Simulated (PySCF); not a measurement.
# wB97X-V/STO-3G run of SiH2F− (SMILES F[SiH2-])

Aim: the vertical ionisation energy of SiH2F− at wB97X-V/STO-3G, from 2 runs. 

Program for the calculation: PySCF 2.14.0.

9 further runs of the same task are left out: 9 set aside as unsound or not needed.

### 1 The structure to begin with

The species is SiH2F− (4 atoms), meant as a singlet with charge -1. As SMILES, `F[SiH2-]`. Geometry: relaxed at GFN2-xTB.

Bond lengths: F1–Si2 1.722 Å, Si2–H3 1.529 Å, Si2–H4 1.529 Å. Angles: F1–Si2–H3 96.1°, F1–Si2–H4 96.1°, H3–Si2–H4 99.3°.

### 2 The energy at wB97X-V/STO-3G

calc.py reads:

```python
from pyscf import gto, dft

molecule = gto.M(
    atom=[
    ('F', (1.224230, 0.690850, -0.383870)),
    ('Si', (-0.114010, -0.391590, -0.440070)),
    ('H', (-1.185360, 0.658330, -0.143280)),
    ('H', (0.075140, -0.957590, 0.967210)),
],
    charge=-1,
    basis='sto-3g',
    max_memory=1860,
    verbose=3,
)

ks = dft.RKS(molecule, xc='wb97x-v')
ks.nlcgrids.level = 1
ks.grids.level = 5
ks.conv_tol = 1e-10
ks.kernel()
if not ks.converged:
    ks = ks.newton().run(ks.mo_coeff, ks.mo_occ)

e_final = ks.e_tot
print(f'total energy: {e_final:.8f} hartree')
```

Started as:

```
$ OMP_NUM_THREADS=1 python calc.py
```

The log of the run:

```text
converged SCF energy = -385.458558075233
total energy: -385.45855808 hartree
```

Wall time 9 s (1 thread of Arm Neoverse V2, shared host); peak memory 0.18 GiB.

### 3 Doublet neutral SiH2F, same level

input.xyz reads:

```xyz
4
FH2Si
F      1.224230     0.690850    -0.383870
Si    -0.114010    -0.391590    -0.440070
H     -1.185360     0.658330    -0.143280
H      0.075140    -0.957590     0.967210
```

run.py reads:

```python
from pyscf import gto, dft

mol = gto.M(
    atom='input.xyz',
    max_memory=1860,
    charge=0,
    basis='sto-3g',
    spin=1,
    verbose=3,
)

calc0 = dft.UKS(mol, xc='wb97x-v')
calc0.grids.level = 5
calc0.conv_tol = 1e-10
calc0.nlcgrids.level = 1
calc0.kernel()
if not calc0.converged:
    calc0 = calc0.newton().run(calc0.mo_coeff, calc0.mo_occ)

etot = calc0.e_tot
print('E = %.10f Eh' % etot)
```

Started as:

```
$ OMP_NUM_THREADS=1 python run.py
```

The log of the run:

```text
converged SCF energy = -385.579726476897  <S^2> = 0.75272862  2S+1 = 2.0027268
E = -385.5797264769 Eh
```

It took 14 s on 1 thread of Arm Neoverse V2, shared host; peak memory 0.2 GiB.

### 4 Summary of results

Level: wB97X-V/STO-3G.

```
                                                             quantity          value
                                         singlet SiH2F−: total energy  -385.45856 Eh
                                          singlet SiH2F−: HOMO energy        4.42 eV
                                          singlet SiH2F−: LUMO energy       19.20 eV
singlet SiH2F−: HOMO–LUMO gap (to an unbound level, set by the basis)       14.78 eV
                                  doublet neutral SiH2F: total energy  -385.57973 Eh
                                 doublet neutral SiH2F: dipole moment         1.26 D
            doublet neutral SiH2F: HOMO energy (highest over α and β)       -6.18 eV
             doublet neutral SiH2F: LUMO energy (lowest over α and β)        2.22 eV
                                          doublet neutral SiH2F: ⟨S²⟩          0.753
                  vertical detachment energy (to the doublet neutral)      -3.297 eV
```

**Reading.** The species is unbound against losing an electron at this level, by 3.30 eV (−76 kcal/mol); missing correlation or diffuse functions can give that sign where the real anion is bound. In a minimal basis such a difference can be off by several eV, whatever the method. The HOMO (singlet SiH2F−) lies at positive energy, 4.42 eV; only total energies tell whether the electron is bound. Mulliken charges (doublet neutral SiH2F) run from -0.19 on F1 to +0.48 on Si2; they depend strongly on the basis.
